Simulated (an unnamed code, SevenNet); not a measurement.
For HgI (I4/mmm, No. 139), the machine-learned potential SevenNet-0 (trained on PBE and PBE+U data) gives:

```
Item                              Result
------------------------------  --------
equilibrium lattice constant a   5.293 Å
lattice parameter c             11.841 Å
```

Q: What does HSE06 (plane waves, PAW; the unnamed code) give for the same quantities?

A: 
- lattice constant a: 5.239 Å (shrinks by 1.0 %)
- lattice parameter c: 11.737 Å (shrinks by 0.9 %)

Changes are worked out from the printed values.

Unless a cell is named, each level is at its own relaxed cell (SevenNet-0 41.47, HSE06 40.27 Å³/atom).

Levels without +SOC leave out spin–orbit coupling, which shifts energies and cells of such heavy elements.

The unnamed code's density-functional and Hartree–Fock values are scalar-relativistic unless marked +SOC, with PAW data made under PBE.
